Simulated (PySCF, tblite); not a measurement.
# C4H9F: bond homolysis, part 2 of 4

tblite 0.8.0 and PySCF 2.14.0. Atoms count from 0.

### 12 Geometry optimisation with GFN2-xTB

This step treats C₃H₆F radical, labelled `C[C](C)F` (the label fixes atoms and charge, not where charge and spin sit).

What the job is given:

```
{"job": {"kind": "relax", "xc": "GFN2-xTB", "basis": "xTB"}, "charge": 0, "multiplicity": 2}
C      0.168800    -0.096000     0.288900
C     -0.861000    -1.173700    -0.055900
C     -0.505700     1.241300     0.536700
F      0.766400    -0.437800     1.473900
H     -1.386100    -0.964100    -0.958000
H     -1.600600    -1.275200     0.767300
H     -0.337500    -2.143300    -0.154500
H      0.230900     2.007100     0.849400
H     -1.011300     1.601200    -0.380700
H     -1.286300     1.156200     1.334500
```

Log:

```text
step      E/eV     max force
  0    -384.42549    2.950
  1    -384.57826    1.806
  2    -384.66308    0.474
  3    -384.67867    0.413
  4    -384.69662    0.532
  5    -384.71788    0.517
  6    -384.74226    0.482
  7    -384.76344    0.519
  8    -384.78195    0.351
  9    -384.79297    0.251
 10    -384.79700    0.134
 11    -384.79915    0.121
 12    -384.80097    0.143
 13    -384.80224    0.119
 14    -384.80289    0.073
 15    -384.80335    0.066
 16    -384.80399    0.080
 17    -384.80475    0.107
 18    -384.80540    0.090
 19    -384.80591    0.070
 20    -384.80641    0.063
 21    -384.80687    0.066
 22    -384.80719    0.050
 23    -384.80732    0.022
 24    -384.80737    0.020
 25    -384.80742    0.017
 26    -384.80745    0.015
 27    -384.80747    0.008
```

The steps of the relaxation:

```tsv
step	energy from step 0 (eV)	largest force (eV/Å)
0	0.0000	2.9499
1	-0.1528	1.8061
2	-0.2376	0.4742
3	-0.2532	0.4130
4	-0.2711	0.5319
5	-0.2924	0.5165
6	-0.3168	0.4820
7	-0.3379	0.5187
8	-0.3565	0.3508
9	-0.3675	0.2515
10	-0.3715	0.1343
11	-0.3737	0.1206
12	-0.3755	0.1433
13	-0.3767	0.1194
14	-0.3774	0.0727
15	-0.3779	0.0660
16	-0.3785	0.0801
17	-0.3793	0.1068
18	-0.3799	0.0901
19	-0.3804	0.0700
20	-0.3809	0.0632
21	-0.3814	0.0665
22	-0.3817	0.0500
23	-0.3818	0.0224
24	-0.3819	0.0199
25	-0.3819	0.0175
26	-0.3820	0.0154
27	-0.3820	0.0083
```

Distances of close pairs at the start and the end, largest changes first:

```tsv
bond	before (Å)	after (Å)	change (Å)
C0–C1	1.530	1.479	-0.051
C0–C2	1.518	1.479	-0.039
C1–H4	1.065	1.088	+0.024
C2–H9	1.119	1.098	-0.021
C2–H8	1.108	1.088	-0.020
C2–H7	1.108	1.088	-0.019
C1–H6	1.106	1.088	-0.018
C1–H5	1.111	1.099	-0.013
```

The next job starts from the end point, and lists it.

### 13 Harmonic vibrations with GFN2-xTB

What the job is given:

```
{"job": {"kind": "ir", "xc": "GFN2-xTB", "basis": "xTB"}, "charge": 0, "multiplicity": 2}
C     -0.058892    -0.101955     0.463801
C     -0.880837    -1.230610    -0.024694
C     -0.535370     1.294476     0.569163
F      0.920817    -0.444824     1.348735
H     -1.339869    -0.972181    -0.976849
H     -1.686829    -1.485625     0.676853
H     -0.259890    -2.115699    -0.149553
H      0.293101     1.950919     0.827566
H     -0.968339     1.613389    -0.376763
H     -1.306273     1.407920     1.343259
```

Log:

```text
mode    cm-1     km/mol
  1      86.7      0.01
  2     105.8      0.14
  3     243.0      2.72
  4     331.5      2.07
  5     409.4      8.04
  6     825.8     13.99
  7     960.2      0.08
  8     979.6      4.14
  9     987.2     12.84
 10    1057.1      7.45
 11    1250.6    163.35
 12    1298.3     70.90
 13    1384.9     16.05
 14    1396.6     13.70
 15    1449.7      0.89
 16    1458.2     13.07
 17    1460.5      1.10
 18    1467.5      2.64
 19    2865.6     12.66
 20    2871.9     46.49
 21    3022.0      3.58
 22    3024.3     20.34
 23    3033.5     19.89
 24    3036.4     21.84
ZPE 209.383  H(298)-E 227.041  G(298)-E 133.412 kJ/mol  S 314.03 J/(mol K)
```

The strongest bands and the atoms that carry them (share of the mass-weighted mode):

```tsv
cm⁻¹	km/mol	atoms
826	14.0	C2 28 %, C1 28 %, F3 26 %
1251	163.3	C0 59 %
1298	70.9	C0 66 %
1385	16.1	H7 13 %, H6 13 %, H9 13 %, H5 13 %
2872	46.5	H9 61 %, H5 32 %
3024	20.3	H8 45 %, H4 30 %, H6 12 %
3034	19.9	H6 72 %, H4 11 %
3036	21.8	H7 75 %
```

### 14 Relaxing the molecule at PBE0-D3(BJ)/def2-SVP

This step treats C₃H₆F radical, labelled `C[C](C)F` (the label fixes atoms and charge, not where charge and spin sit).

Settings changed since step 13:

```diff
@@ -1,2 +1,2 @@
-{"job": {"kind": "ir", "xc": "GFN2-xTB", "basis": "xTB"}, "charge": 0, "multiplicity": 2}
+{"job": {"xc": "PBE0", "basis": "def2-SVP", "d3": "d3bj", "grid": 1, "kind": "geom"}, "charge": 0, "multiplicity": 2}
 C     -0.058892    -0.101955     0.463801
```

Log:

```text
step   0  E = -217.31921255  max force = 0.011556
step   1  E = -217.32007573  max force = 0.008581
step   2  E = -217.32053852  max force = 0.003900
step   3  E = -217.32066506  max force = 0.001050
step   4  E = -217.32068292  max force = 0.000649
step   5  E = -217.32068794  max force = 0.000282
optimisation converged
```

It took 34 s on 1 thread of Arm Neoverse N1, shared host.

Step by step:

```tsv
step	energy from step 0 (eV)	largest force component (eV/Å)
0	0.0000	0.5942
1	-0.0235	0.4413
2	-0.0361	0.2005
3	-0.0395	0.0540
4	-0.0400	0.0334
5	-0.0401	0.0145
```

Distances of close pairs at the start and the end, largest changes first:

```tsv
bond	before (Å)	after (Å)	change (Å)
C0–F3	1.364	1.349	-0.015
C2–H7	1.088	1.101	+0.013
C1–H6	1.088	1.101	+0.013
C2–H9	1.098	1.110	+0.012
C1–H5	1.099	1.110	+0.011
C2–H8	1.088	1.099	+0.011
C1–H4	1.088	1.099	+0.011
C0–C1	1.479	1.480	+0.001
```

The next job starts from the end point, and lists it.

```tsv
at the end point	value
point group (found at 0.08 Å tolerance)	Cs
rotational constants (GHz, main isotopes)	9.433, 8.138, 4.675
dipole moment (D)	1.57
⟨S²⟩	0.754
```

### 15 Harmonic vibrations (C3H6F radical): PBE0-D3(BJ)/def2-SVP

What the job is given:

```
{"job": {"xc": "PBE0", "basis": "def2-SVP", "d3": "d3bj", "grid": 2, "kind": "hessian"}, "charge": 0, "multiplicity": 2}
C     -0.059423    -0.099230     0.543541
C     -0.802715    -1.242586    -0.032743
C     -0.546624     1.298557     0.521259
F      0.627372    -0.410241     1.661984
H     -1.194224    -0.988740    -1.028157
H     -1.664735    -1.536698     0.601561
H     -0.152447    -2.125958    -0.126353
H      0.263811     1.996284     0.782670
H     -0.929079     1.563171    -0.474825
H     -1.366999     1.462723     1.250611
```

Log:

```text
coarse grid: 8064 points
cycle   1  E = -217.2438679003  dE =  2.217e-01  |g| = 3.350e-01  |ddm| = 2.192e+00
cycle   2  E = -217.2262302762  dE =  1.764e-02  |g| = 4.275e-01  |ddm| = 6.769e-01
cycle   3  E = -217.2890405747  dE = -6.281e-02  |g| = 5.266e-02  |ddm| = 3.900e-01
cycle   4  E = -217.2900895792  dE = -1.049e-03  |g| = 1.842e-02  |ddm| = 5.918e-02
cycle   5  E = -217.2902858217  dE = -1.962e-04  |g| = 3.377e-03  |ddm| = 2.176e-02
cycle   6  E = -217.2902949911  dE = -9.169e-06  |g| = 1.023e-03  |ddm| = 6.295e-03
final grid: 77464 points
cycle   7  E = -217.3206615698  dE = -1.759e-05  |g| = 4.612e-03  |ddm| = 1.197e-02
cycle   8  E = -217.3206571268  dE =  4.443e-06  |g| = 5.810e-03  |ddm| = 8.755e-03
cycle   9  E = -217.3206717085  dE = -1.458e-05  |g| = 6.677e-04  |ddm| = 4.811e-03
cycle  10  E = -217.3206718715  dE = -1.631e-07  |g| = 9.329e-05  |ddm| = 6.323e-04
cycle  11  E = -217.3206718790  dE = -7.424e-09  |g| = 3.016e-05  |ddm| = 1.551e-04
cycle  12  E = -217.3206718800  dE = -1.017e-09  |g| = 1.256e-05  |ddm| = 8.708e-05
cycle  13  E = -217.3206718801  dE = -1.315e-10  |g| = 4.522e-06  |ddm| = 2.466e-05
cycle  14  E = -217.3206718801  dE = -9.948e-12  |g| = 1.188e-06  |ddm| = 7.140e-06
converged SCF energy = -217.3206718801

mode    cm-1
  1     169.5
  2     173.8
  3     316.8
  4     364.2
  5     433.4
  6     822.6
  7     931.1
  8     957.9
  9     998.0
 10    1075.9
 11    1299.3
 12    1301.5
 13    1398.0
 14    1407.4
 15    1426.9
 16    1441.8
 17    1454.3
 18    1463.9
 19    2985.8
 20    2991.3
 21    3108.2
 22    3108.6
 23    3167.9
 24    3170.8
ZPE 215.141  H(298)-E 231.690  G(298)-E 140.879 kJ/mol  S 304.58 J/(mol K)
```

Run time: 4.7 min. Hardware: 1 thread of Arm Neoverse N1, shared host; peak memory 1.5 GiB.

Zero-point energy 215.14 kJ/mol (xTB gave 209.38).

### 16 Single point (C₃H₆F radical): M06-2X/def2-TZVP

Geometry: PBE0-D3(BJ)/def2-SVP.

Settings changed since step 15:

```diff
@@ -1,2 +1,2 @@
-{"job": {"xc": "PBE0", "basis": "def2-SVP", "d3": "d3bj", "grid": 2, "kind": "hessian"}, "charge": 0, "multiplicity": 2}
+{"job": {"kind": "sp", "xc": "M06-2X", "basis": "def2-TZVP", "grid": 3}, "charge": 0, "multiplicity": 2}
 C     -0.059423    -0.099230     0.543541
```

Log:

```text
coarse grid: 35672 points
cycle   1  E = -217.6619038060  dE =  3.781e-01  |g| = 3.193e-01  |ddm| = 1.657e+00
cycle   2  E = -217.6694000816  dE = -7.496e-03  |g| = 3.449e-01  |ddm| = 4.214e-01
cycle   3  E = -217.7045590278  dE = -3.516e-02  |g| = 4.227e-02  |ddm| = 1.947e-01
cycle   4  E = -217.7053772331  dE = -8.182e-04  |g| = 1.873e-02  |ddm| = 4.698e-02
cycle   5  E = -217.7056127008  dE = -2.355e-04  |g| = 5.900e-03  |ddm| = 2.701e-02
cycle   6  E = -217.7056476526  dE = -3.495e-05  |g| = 1.652e-03  |ddm| = 1.263e-02
cycle   7  E = -217.7056514701  dE = -3.817e-06  |g| = 4.859e-04  |ddm| = 5.964e-03
final grid: 115464 points
cycle   8  E = -217.7062262499  dE = -6.754e-06  |g| = 1.131e-03  |ddm| = 8.581e-03
cycle   9  E = -217.7062264705  dE = -2.206e-07  |g| = 1.020e-03  |ddm| = 1.411e-03
cycle  10  E = -217.7062268129  dE = -3.424e-07  |g| = 1.554e-04  |ddm| = 5.586e-04
cycle  11  E = -217.7062268256  dE = -1.273e-08  |g| = 9.640e-05  |ddm| = 1.947e-04
cycle  12  E = -217.7062268311  dE = -5.469e-09  |g| = 1.831e-05  |ddm| = 8.867e-05
converged SCF energy = -217.7062268311
```

Wall time 34 s (1 thread of Arm Neoverse N1, shared host); peak memory 0.81 GiB.

### 17 Optimising the geometry with GFN2-xTB

This step treats C₄H₈F radical, labelled `[CH2]C(C)(C)F` (the label fixes atoms and charge, not where charge and spin sit).

What the job is given:

```
{"job": {"kind": "relax", "xc": "GFN2-xTB", "basis": "xTB"}, "charge": 0, "multiplicity": 2}
C      1.265900     0.000000    -0.756800
C      0.141900    -0.081200     0.271100
C     -0.832800    -1.189900    -0.029700
C     -0.525700     1.263600     0.512900
F      0.765700    -0.456300     1.505900
H      1.980400     0.760500    -0.464500
H      1.764000    -0.955000    -0.863800
H     -1.371400    -0.951300    -0.964300
H     -1.580600    -1.280300     0.774800
H     -0.347300    -2.151800    -0.138200
H      0.212500     1.994200     0.837500
H     -1.028800     1.601300    -0.379600
H     -1.288100     1.161200     1.345800
```

Log:

```text
step      E/eV     max force
  0    -470.28248    2.159
  1    -470.39455    1.440
  2    -470.45361    0.686
  3    -470.48685    0.428
  4    -470.50439    0.520
  5    -470.51878    0.513
  6    -470.53393    0.421
  7    -470.54475    0.318
  8    -470.55429    0.244
  9    -470.56283    0.271
 10    -470.56938    0.249
 11    -470.57320    0.175
 12    -470.57536    0.123
 13    -470.57686    0.085
 14    -470.57797    0.077
 15    -470.57893    0.078
 16    -470.57995    0.085
 17    -470.58103    0.086
 18    -470.58190    0.083
 19    -470.58242    0.050
 20    -470.58275    0.043
 21    -470.58303    0.039
 22    -470.58321    0.036
 23    -470.58331    0.022
 24    -470.58336    0.023
 25    -470.58345    0.030
 26    -470.58359    0.047
 27    -470.58378    0.049
 28    -470.58396    0.033
 29    -470.58410    0.036
 30    -470.58424    0.040
 31    -470.58444    0.062
 32    -470.58469    0.068
 33    -470.58491    0.041
 34    -470.58504    0.028
 35    -470.58511    0.024
 36    -470.58517    0.030
 37    -470.58524    0.026
 38    -470.58529    0.018
 39    -470.58536    0.023
 40    -470.58545    0.037
 41    -470.58556    0.044
 42    -470.58567    0.032
 43    -470.58575    0.018
 44    -470.58581    0.020
 45    -470.58585    0.022
 46    -470.58588    0.018
 47    -470.58589    0.008
 48    -470.55921    0.950
 49    -470.58083    0.421
 50    -470.58686    0.271
 51    -470.58829    0.149
 52    -470.58915    0.080
 53    -470.58934    0.032
 54    -470.58944    0.021
 55    -470.58950    0.027
 56    -470.58955    0.023
 57    -470.58959    0.018
 58    -470.58963    0.019
 59    -470.58966    0.019
 60    -470.58970    0.020
 61    -470.58976    0.021
 62    -470.58985    0.029
 63    -470.59001    0.034
 64    -470.59025    0.043
 65    -470.59056    0.048
 66    -470.59097    0.056
 67    -470.59155    0.070
 68    -470.59246    0.088
 69    -470.59366    0.123
 70    -470.58950    0.577
 71    -470.59529    0.078
 72    -470.59592    0.059
 73    -470.59533    0.391
 74    -470.59758    0.057
 75    -470.59836    0.067
 76    -470.58665    0.810
 77    -470.60048    0.064
 78    -470.60173    0.062
 79    -470.59125    0.788
 80    -470.60375    0.059
 81    -470.60496    0.058
 82    -470.59014    0.854
 83    -470.60633    0.051
 84    -470.60722    0.054
 85    -470.60274    0.558
 86    -470.60868    0.065
 87    -470.60943    0.080
 88    -470.60957    0.307
 89    -470.61097    0.098
 90    -470.61153    0.101
 91    -470.61358    0.232
 92    -470.61467    0.077
 93    -470.61541    0.063
 94    -470.61594    0.086
 95    -470.61649    0.048
 96    -470.61732    0.051
 97    -470.61811    0.069
 98    -470.61826    0.120
 99    -470.61886    0.062
100    -470.61911    0.052
101    -470.61959    0.067
102    -470.61996    0.068
103    -470.62066    0.118
104    -470.62134    0.086
105    -470.62213    0.066
106    -470.62240    0.038
107    -470.62224    0.122
108    -470.62270    0.032
109    -470.62284    0.029
110    -470.62322    0.053
111    -470.62328    0.021
112    -470.62337    0.019
113    -470.62352    0.015
114    -470.62362    0.019
115    -470.62369    0.030
116    -470.62376    0.025
117    -470.62383    0.023
118    -470.62391    0.015
119    -470.62394    0.040
120    -470.62399    0.012
121    -470.62400    0.011
122    -470.62402    0.009
```

Along the way: (not every step is listed) (the energy doesn't fall at every step)

```tsv
step	energy from step 0 (eV)	largest force (eV/Å)
0	0.0000	2.1587
1	-0.1121	1.4400
2	-0.1711	0.6856
3	-0.2044	0.4284
4	-0.2219	0.5202
5	-0.2363	0.5130
6	-0.2514	0.4207
7	-0.2623	0.3178
8	-0.2718	0.2436
18	-0.2994	0.0833
28	-0.3015	0.0330
38	-0.3028	0.0183
48	-0.2767	0.9496
58	-0.3071	0.0190
68	-0.3100	0.0884
78	-0.3192	0.0619
88	-0.3271	0.3074
98	-0.3358	0.1197
108	-0.3402	0.0319
117	-0.3413	0.0231
118	-0.3414	0.0153
119	-0.3415	0.0398
120	-0.3415	0.0122
121	-0.3415	0.0110
122	-0.3415	0.0091
```

Close pairs (by a distance rule), those that changed most:

```tsv
bond	before (Å)	after (Å)	change (Å)
C0–C1	1.525	1.472	-0.053
C3–H12	1.134	1.087	-0.046
C1–F4	1.433	1.396	-0.038
C1–C2	1.507	1.538	+0.032
C2–H7	1.105	1.085	-0.019
C1–C3	1.521	1.538	+0.018
C2–H8	1.102	1.087	-0.015
C0–H5	1.084	1.071	-0.013
```

The next job starts from the end point, and lists it.

### 18 Infrared spectrum with GFN2-xTB

What the job is given:

```
{"job": {"kind": "ir", "xc": "GFN2-xTB", "basis": "xTB"}, "charge": 0, "multiplicity": 2}
C      1.336607    -0.038865    -0.535937
C      0.197952    -0.093449     0.395113
C     -0.774659    -1.235299     0.054677
C     -0.558522     1.244881     0.453823
F      0.682717    -0.344626     1.679428
H      2.335606    -0.172107    -0.174881
H      1.161788     0.147436    -1.575466
H     -1.200975    -1.078257    -0.931050
H     -1.571885    -1.266077     0.793467
H     -0.244430    -2.184058     0.069405
H      0.120896     2.038435     0.754718
H     -0.970687     1.477245    -0.523145
H     -1.364265     1.177238     1.180766
```

Log:

```text
mode    cm-1     km/mol
  1      96.5      2.23
  2     162.1      0.28
  3     209.9      0.00
  4     287.4     10.80
  5     319.9      2.72
  6     390.1      2.78
  7     397.8      6.00
  8     452.9      3.18
  9     492.1     44.49
 10     786.1     15.37
 11     858.9     24.94
 12     937.5      0.14
 13     941.2     11.50
 14     992.2      0.45
 15    1012.8      3.81
 16    1127.5     36.50
 17    1174.2     73.91
 18    1235.1     31.19
 19    1361.1      1.70
 20    1375.2      4.78
 21    1393.8      9.87
 22    1464.3      2.72
 23    1475.9      2.42
 24    1477.6      0.79
 25    1490.7      6.72
 26    3035.9      0.34
 27    3040.6     34.13
 28    3047.6     11.11
 29    3049.5     18.30
 30    3056.8      0.87
 31    3061.8     41.00
 32    3154.6      7.63
 33    3208.5     16.40
ZPE 278.540  H(298)-E 299.683  G(298)-E 198.915 kJ/mol  S 337.98 J/(mol K)
```

Which atoms move in the most intense modes:

```tsv
cm⁻¹	km/mol	atoms
492	44.5	C0 36 %, H5 12 %, H6 11 %
859	24.9	H6 20 %, H5 19 %, F4 18 %, C1 13 %
1128	36.5	C1 59 %, C2 10 %
1174	73.9	C1 48 %
1235	31.2	C1 55 %
3041	34.1	H8 48 %, H12 45 %
3050	18.3	H9 88 %
3062	41.0	H7 57 %, H11 34 %
```

### 19 Relaxing the molecule at PBE0-D3(BJ)/def2-SVP

This step treats C₄H₈F radical, labelled `[CH2]C(C)(C)F` (the label fixes atoms and charge, not where charge and spin sit).

Settings changed since step 18:

```diff
@@ -1,2 +1,2 @@
-{"job": {"kind": "ir", "xc": "GFN2-xTB", "basis": "xTB"}, "charge": 0, "multiplicity": 2}
+{"job": {"xc": "PBE0", "basis": "def2-SVP", "d3": "d3bj", "grid": 1, "kind": "geom"}, "charge": 0, "multiplicity": 2}
 C      1.336607    -0.038865    -0.535937
```

Log:

```text
step   0  E = -256.55088437  max force = 0.015380
step   1  E = -256.55256589  max force = 0.003711
step   2  E = -256.55259474  max force = 0.000524
step   3  E = -256.55259767  max force = 0.000138
optimisation converged
```

Run time: 43 s. Hardware: 1 thread of Arm Neoverse N1, shared host.

Relaxation path:

```tsv
step	energy from step 0 (eV)	largest force component (eV/Å)
0	0.0000	0.7909
1	-0.0458	0.1908
2	-0.0465	0.0269
3	-0.0466	0.0071
```

Close pairs (by a distance rule), those that changed most:

```tsv
bond	before (Å)	after (Å)	change (Å)
C0–H6	1.070	1.092	+0.021
C0–H5	1.071	1.091	+0.020
C0–C1	1.472	1.491	+0.019
C2–H7	1.085	1.100	+0.014
C3–H11	1.086	1.100	+0.014
C3–H12	1.087	1.100	+0.013
C1–C2	1.538	1.525	-0.013
C2–H8	1.087	1.100	+0.013
```

The final coordinates are the input of the step that follows.

```tsv
at the end point	value
point group (found at 0.08 Å tolerance)	Cs
rotational constants (GHz, main isotopes)	4.896, 4.830, 4.722
dipole moment (D)	1.75
⟨S²⟩	0.755
```

### 20 Harmonic vibrations (C4H8F radical): PBE0-D3(BJ)/def2-SVP

What the job is given:

```
{"job": {"xc": "PBE0", "basis": "def2-SVP", "d3": "d3bj", "grid": 2, "kind": "hessian"}, "charge": 0, "multiplicity": 2}
C      1.325101    -0.042971    -0.565115
C      0.182332    -0.095527     0.390670
C     -0.780554    -1.230028     0.056919
C     -0.540375     1.245044     0.478699
F      0.698268    -0.362074     1.657299
H      2.341918    -0.179218    -0.194346
H      1.149289     0.142483    -1.626409
H     -1.218480    -1.091534    -0.942194
H     -1.594014    -1.262315     0.797294
H     -0.248481    -2.191609     0.076051
H      0.161127     2.031889     0.789946
H     -0.968379     1.522456    -0.495541
H     -1.354095     1.185448     1.217170
```

Log:

```text
coarse grid: 10392 points
cycle   1  E = -256.4552115768  dE =  2.473e-01  |g| = 3.788e-01  |ddm| = 2.404e+00
cycle   2  E = -256.4315549129  dE =  2.366e-02  |g| = 4.890e-01  |ddm| = 8.132e-01
cycle   3  E = -256.5138513160  dE = -8.230e-02  |g| = 4.938e-02  |ddm| = 4.609e-01
cycle   4  E = -256.5148007973  dE = -9.495e-04  |g| = 2.052e-02  |ddm| = 6.365e-02
cycle   5  E = -256.5150255868  dE = -2.248e-04  |g| = 3.446e-03  |ddm| = 2.303e-02
cycle   6  E = -256.5150343280  dE = -8.741e-06  |g| = 1.775e-03  |ddm| = 5.666e-03
final grid: 99416 points
cycle   7  E = -256.5525936626  dE = -2.378e-05  |g| = 5.949e-03  |ddm| = 1.542e-02
cycle   8  E = -256.5525839809  dE =  9.682e-06  |g| = 7.806e-03  |ddm| = 1.232e-02
cycle   9  E = -256.5526108685  dE = -2.689e-05  |g| = 6.973e-04  |ddm| = 6.759e-03
cycle  10  E = -256.5526110546  dE = -1.861e-07  |g| = 1.506e-04  |ddm| = 7.396e-04
cycle  11  E = -256.5526110712  dE = -1.658e-08  |g| = 5.100e-05  |ddm| = 2.126e-04
cycle  12  E = -256.5526110737  dE = -2.522e-09  |g| = 2.444e-05  |ddm| = 1.045e-04
cycle  13  E = -256.5526110741  dE = -4.235e-10  |g| = 5.189e-06  |ddm| = 3.717e-05
cycle  14  E = -256.5526110742  dE = -1.916e-11  |g| = 1.210e-06  |ddm| = 9.938e-06
converged SCF energy = -256.5526110742

mode    cm-1
  1    -121.6
  2     225.1
  3     266.8
  4     300.2
  5     337.0
  6     404.0
  7     407.9
  8     472.5
  9     502.0
 10     786.9
 11     887.1
 12     924.6
 13     947.1
 14     993.1
 15    1017.0
 16    1202.4
 17    1241.0
 18    1278.0
 19    1372.0
 20    1384.5
 21    1416.9
 22    1441.3
 23    1450.1
 24    1463.8
 25    1477.8
 26    3061.7
 27    3064.7
 28    3163.9
 29    3168.3
 30    3174.0
 31    3175.5
 32    3182.2
 33    3313.0
ZPE 284.855  H(298)-E 305.131  G(298)-E 206.389 kJ/mol  S 331.18 J/(mol K)
```

Wall time 12 min (1 thread of Arm Neoverse N1, shared host); peak memory 1.8 GiB.

Zero-point energy 284.86 kJ/mol (xTB gave 278.54). The log holds an imaginary mode, so this geometry is no minimum and the value is not that of one.

(Continued in part 3 of 4.)
